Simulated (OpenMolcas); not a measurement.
**HF (hydrogen fluoride): a chain of runs**

Wanted: a series of 17 runs (HF/ANO-R0, CASSCF(8,5)/ANO-R2, CASPT2(8,5)/ANO-R2, SC-NEVPT2(8,5)/ANO-R2, CASPT2[IPEA 0](8,5)/ANO-R2, RASSCF(8,7)/ANO-R2, CASPT2[IPEA 0.1](8,5)/ANO-R2, MC-PDFT[ftPBE](8,5)/ANO-R2) of FH. 

The calculation is run with OpenMolcas 26.06.

1 further run of the same task is left out (it didn't finish).

### Step 1. The structure to begin with

The species is HF (2 atoms), meant as a singlet with charge 0. As SMILES, `F`. The coordinates come from a PBE0-D4/def2-TZVP relaxation.

Bond lengths: F1–H2 0.920 Å.

### Step 2. The energy at HF/ANO-R0 (sfX2C) (run 1)

mol.xyz

```xyz
2

F     -0.390000     0.144600    -0.196400
H      0.390000    -0.144600     0.196400
```

step1.input

```
* FH Hartree-Fock

&gateway
  coord
  mol.xyz
  basis
  ANO-R0
  group
  NoSym

&seward

&scf
  prorbitals
  0
```

Command:

```sh
$ export MOLCAS_MEM=1860
$ pymolcas step1.input > step1.log
```

Standard output, shortened:

```text
--- Start Module: gateway ---
[...]
--- Stop Module: gateway /rc=_RC_ALL_IS_WELL_ ---
--- Start Module: seward ---
[...]
      Basis functions            6
--- Stop Module: seward /rc=_RC_ALL_IS_WELL_ ---
[...]
--- Start Module: scf ---
[...]
       Convergence after   9 Iterations
[...]
::    Total SCF energy                                -99.8687189487
[...]
      Total spin, S                                     0.0000000000
[...]
      Total electronic charge=   10.000000
      Total            charge=   -0.000000
[...]
      Dipole Moment (debye):
      Origin of the operator (angstrom)=   -0.3507    0.1300   -0.1766
                   X=  1.3424E+00               Y= -4.9773E-01               Z=  6.7603E-01           Total=  1.5833E+00
      Quadrupole Moment (debye*angstrom):
[...]
--- Stop Module: scf /rc=_RC_ALL_IS_WELL_ ---
[...]
```

Run time: 2.3 s. Hardware: 1 thread of Intel Xeon Platinum 8259CL at 2.50GHz (Skylake/Cascade Lake), shared host; peak memory 0.38 GiB.

### Step 3. The vertical excitations at CASSCF(8,5)/ANO-R2 (sfX2C, 3 states averaged) (run 2)

mol.xyz is that of step 2.

step2.input

```
>>> EXPORT MOLCAS_PRINT=2

&gateway
  coord=mol.xyz
  basis=ANO-R0
  group=NoSym

&seward

&rasscf
  fileorb=$CurrDir/step1.ScfOrb
  spin=1
  nactel=8 0 0
  inactive=1
  ras2=5
  ciroot=3 3 1
  orblisting=Nothing
>>> COPY $Project.RunFile RUNFIL1
>>> COPY $Project.RasOrb INPORB

&gateway
  coord=mol.xyz
  basis=ANO-R2
  group=NoSym

&seward
>>> COPY $Project.RunFile RUNFIL2

&expbas

&rasscf
  fileorb=$Project.ExpOrb
  spin=1
  nactel=8 0 0
  inactive=1
  ras2=5
  ciroot=3 3 1
  orblisting=NoCore
```

Command:

```sh
$ export MOLCAS_MEM=1860
$ pymolcas step2.input > step2.log
```

Standard output, shortened:

```text
--- Start Module: gateway ---
[...]
      Basis functions            6
[...]
      Number of active orbitals                  5
[...]
      Spin quantum number                      0.0
[...]
      Active orbitals                            5
[...]
      Number of CSFs                            15
[...]
      Number of root(s) required                 3
[...]
      Convergence after  4 iterations
[...]
      printout of CI-coefficients larger than  0.05 for root  1
      energy=     -99.889477
      conf/sym  11111     Coeff  Weight
             1  22220   0.97189 0.94457
             7  2u22d   0.20734 0.04299
            13  20222  -0.10695 0.01144
[...]
      Natural orbitals and occupation numbers for root  1
      sym 1:   1.999601   1.967948   1.999219   1.999219   0.034014
      Natural orbitals and occupation numbers for root  2
      sym 1:   2.000000   2.000000   2.000000   1.000000   1.000000
      Natural orbitals and occupation numbers for root  3
      sym 1:   2.000000   2.000000   1.000000   2.000000   1.000000
      ************************************************************************************************************************
      *                                                    Final results                                                     *
[...]
::    RASSCF root number  1 Total energy:    -99.88947686
::    RASSCF root number  2 Total energy:    -99.64000751
::    RASSCF root number  3 Total energy:    -99.64000751
[...]
      Basis functions           47
[...]
      Convergence after 13 iterations
[...]
      Natural orbitals and occupation numbers for root  1
      sym 1:   1.999937   1.992920   1.999893   1.999893   0.007357
      Natural orbitals and occupation numbers for root  2
      sym 1:   2.000000   2.000000   1.000000   2.000000   1.000000
      Natural orbitals and occupation numbers for root  3
      sym 1:   2.000000   2.000000   2.000000   1.000000   1.000000
      ************************************************************************************************************************
      *                                                    Final results                                                     *
[...]
::    RASSCF root number  1 Total energy:   -100.12649736
::    RASSCF root number  2 Total energy:    -99.80907978
::    RASSCF root number  3 Total energy:    -99.80907978
[...]
      Total electronic charge=   10.000000
      Total            charge=   -0.000000
[...]
```

Run time: 7.8 s. Hardware: 1 thread of Intel Xeon Platinum 8259CL at 2.50GHz (Skylake/Cascade Lake), shared host; peak memory 0.39 GiB.

The roots found:

```
excited state  energy (eV)
            1        8.637
            2        8.637
```

Runs 3 to 15 aren't shown in full; the table further down has their settings and results.

### Step 4. The distorted shape: the excited states at CASPT2[IPEA 0](8,5)/ANO-R2 (sfX2C, ipea shift 0 Eh, pt2 variant XMS, real shift 0.1 Eh, 3 states averaged) (run 16)

step16.inp

```
* FH CASPT2

&GATEWAY
 Coord
 2
 angstrom
 F       -1.559998       0.578399      -0.785599
 H        0.390000      -0.144600       0.196400
 Basis=ANO-R2
 Group=NoSym

&SEWARD

&RASSCF
 FileOrb=$CurrDir/step2.RasOrb
 Spin=1
 Nactel=8 0 0
 Inactive=1
 Ras2=5
 CIRoot=3 3 1
 OrbListing=NoCore

&CASPT2
 XMultistate=all
 IPEA=0
 Shift=0.1
```

Command:

```sh
$ export MOLCAS_MEM=1860
$ pymolcas step16.inp > step16.log
```

Standard output, shortened:

```text
--- Start Module: gateway ---
[...]
--- Stop Module: gateway /rc=_RC_ALL_IS_WELL_ ---
[...]
      Basis functions           47
[...]
--- Start Module: rasscf ---
[...]
      Number of active orbitals                  5
[...]
      Spin quantum number                      0.0
[...]
      Active orbitals                            5
[...]
      Number of CSFs                            15
[...]
      Number of root(s) required                 3
[...]
      Convergence after  8 iterations
[...]
      printout of CI-coefficients larger than  0.05 for root  1
      energy=    -100.000385
      conf/sym  11111     Coeff  Weight
             1  22220   0.40936 0.16758
             7  2u22d   0.89242 0.79641
            13  20222  -0.18959 0.03594
[...]
      Natural orbitals and occupation numbers for root  1
      sym 1:   1.999931   1.307089   1.999965   1.999965   0.693051
      Natural orbitals and occupation numbers for root  2
      sym 1:   2.000000   2.000000   1.000000   2.000000   1.000000
      Natural orbitals and occupation numbers for root  3
      sym 1:   2.000000   2.000000   2.000000   1.000000   1.000000
      ************************************************************************************************************************
      *                                                    Final results                                                     *
[...]
::    RASSCF root number  1 Total energy:   -100.00038528
::    RASSCF root number  2 Total energy:    -99.99005049
::    RASSCF root number  3 Total energy:    -99.99005049
[...]
      Total electronic charge=   10.000000
      Total            charge=   -0.000000
[...]
      Dipole Moment (debye):
      Origin of the operator (angstrom)=   -1.4618    0.5420   -0.7361
                   X= -7.6416E-02               Y=  2.8333E-02               Z= -3.8482E-02           Total=  9.0128E-02
      Quadrupole Moment (debye*angstrom):
[...]
--- Stop Module: rasscf /rc=_RC_ALL_IS_WELL_ ---
[...]
--- Start Module: caspt2 ---
[...]
      Reference weight:           0.96374
[...]
::    XMS-CASPT2 Root  1     Total energy:   -100.22717416
::    XMS-CASPT2 Root  2     Total energy:   -100.21298905
::    XMS-CASPT2 Root  3     Total energy:   -100.21298905
[...]
--- Stop Module: caspt2 /rc=_RC_ALL_IS_WELL_ ---
[...]
```

Wall time 4.8 s (1 thread of Intel Xeon Platinum 8259CL at 2.50GHz (Skylake/Cascade Lake), shared host); peak memory 0.41 GiB.

The roots found:

```
excited state  energy (eV)
            1        0.386
            2        0.386
```

[end of part 1 of 2]
